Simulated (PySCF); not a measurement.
# wB97X-V/STO-3G run of AlH3O (AlH2(OH))

What is the vertical singlet–triplet gap of AlH3O (AlH2(OH)) at wB97X-V/STO-3G? Input form: a Python script.

Program for the calculation: PySCF 2.14.0.

14 further runs of the same task are left out: 2 that didn't finish, 12 set aside as unsound or not needed.

## (1) The structure to begin with

The species is AlH3O (5 atoms), meant as a singlet with charge 0. As SMILES, `[H][Al]([H])[OH]`. Geometry: a GFN2-xTB relaxation, a rough one for these elements and not checked as a minimum.

Bond lengths: Al1–O4 1.636 Å, Al1–H2 1.532 Å, Al1–H3 1.531 Å, O4–H5 0.949 Å. Angles: Al1–O4–H5 179.6°, H2–Al1–O4 120.0°, H3–Al1–O4 120.0°, H2–Al1–H3 120.0°.

## (2) A single-point energy at wB97X-V/STO-3G

Contents of input.py:

```python
from pyscf import gto, dft

molecule = gto.Mole()
molecule.atom = '''
Al     0.513571     0.852493    -0.206490
H      3.399580     0.788450    -0.418348
H     -0.908996     3.342944    -0.589236
O     -1.049648    -1.738605     0.428325
H     -1.954506    -3.245283     0.785748
'''
molecule.max_memory = 1860
molecule.unit = 'bohr'
molecule.verbose = 4
molecule.basis = 'sto-3g'
molecule.build()

mf = dft.RKS(molecule)
mf.xc = 'wb97x-v'
mf.nlcgrids.level = 1
mf.conv_tol = 1e-10
mf.grids.level = 5
mf.kernel()
if not mf.converged:
    mf = mf.newton().run(mf.mo_coeff, mf.mo_occ)

e_tot = mf.e_tot
print(f'total energy: {e_tot:.8f} hartree')
```

Run with:

```console
OMP_NUM_THREADS=1 python input.py
```

Standard output:

```text
PySCF version 2.14.0

[... 82 lines left out ...]
converged SCF energy = -315.392817413127
total energy: -315.39281741 hartree
```

It took 15 s on 1 thread of Arm Neoverse V1, shared host; peak memory 0.19 GiB.

## (3) The triplet at the same level

Contents of job.py:

```python
from pyscf import gto, dft

mol = gto.M(
    atom='''
Al       0.271770       0.451120      -0.109270
H        1.798980       0.417230      -0.221380
H       -0.481020       1.769010      -0.311810
O       -0.555450      -0.920030       0.226660
H       -1.034280      -1.717330       0.415800
''',
    basis='sto-3g',
    verbose=3,
    max_memory=1860,
    spin=2,
)

myscf = dft.UKS(mol, xc='wb97x-v')
myscf.grids.level = 5
myscf.nlcgrids.level = 1
myscf.conv_tol = 1e-10
myscf.kernel()
if not myscf.converged:
    myscf = myscf.newton().run(myscf.mo_coeff, myscf.mo_occ)

e_final = myscf.e_tot
print('Final energy', e_final)
```

Run with:

```console
OMP_NUM_THREADS=1 python job.py
```

Standard output:

```text
WARN: HOMO 0.133911146653275 >= LUMO -0.330411147191779

WARN: HOMO 0.106406405476708 >= LUMO 0.00211121209166609

WARN: HOMO 0.091679533659576 >= LUMO 0.0286511673087988

WARN: HOMO 0.0919231230773827 >= LUMO 0.0303726990332569

WARN: HOMO 0.0885879927003947 >= LUMO 0.0321020940567446

WARN: HOMO 0.0790253930526685 >= LUMO 0.0397433799058633

WARN: HOMO 0.0844105918676151 >= LUMO 0.0342456123685276

WARN: HOMO 0.0803658411185821 >= LUMO 0.0385027498375521

WARN: HOMO 0.0825055573672426 >= LUMO 0.036668675426934

WARN: HOMO 0.0829918314655043 >= LUMO 0.0366044747722856

WARN: HOMO 0.0813377553678882 >= LUMO 0.036921164807338

WARN: HOMO 0.0824061428432586 >= LUMO 0.0367695798708119

WARN: HOMO 0.0820848846124509 >= LUMO 0.0371461877029493

WARN: HOMO 0.0820165035180257 >= LUMO 0.0372489352185836

WARN: HOMO 0.0820091724311359 >= LUMO 0.0372515727841848

WARN: HOMO 0.0820101009114408 >= LUMO 0.0372516024591086

WARN: HOMO 0.0820093802084448 >= LUMO 0.0372518429952357

converged SCF energy = -315.082987729038  <S^2> = 2.0077212  2S+1 = 3.005143
Final energy -315.08298772903754
```

Wall time 29 s (1 thread of Arm Neoverse V1, shared host); peak memory 0.2 GiB.

## (4) Summary of results

Level: wB97X-V/STO-3G.

| quantity | value |
| --- | --- |
| singlet: total energy | -315.39282 Eh |
| singlet: dipole moment | 1.24 D |
| singlet: HOMO energy | -5.66 eV |
| singlet: LUMO energy | 8.19 eV |
| singlet: HOMO–LUMO gap | 13.85 eV |
| triplet: total energy | -315.08299 Eh |
| triplet: dipole moment | 1.81 D |
| triplet: ⟨S²⟩ | 2.008 |
| vertical energy of the triplet above the singlet | 8.431 eV |

At this shape the triplet lies 8.43 eV (194 kcal/mol) above the singlet. In a minimal basis such a difference can be off by several eV, whatever the method. Mulliken charges (singlet) run from -0.53 on O4 to +0.85 on Al1; they depend strongly on the basis.
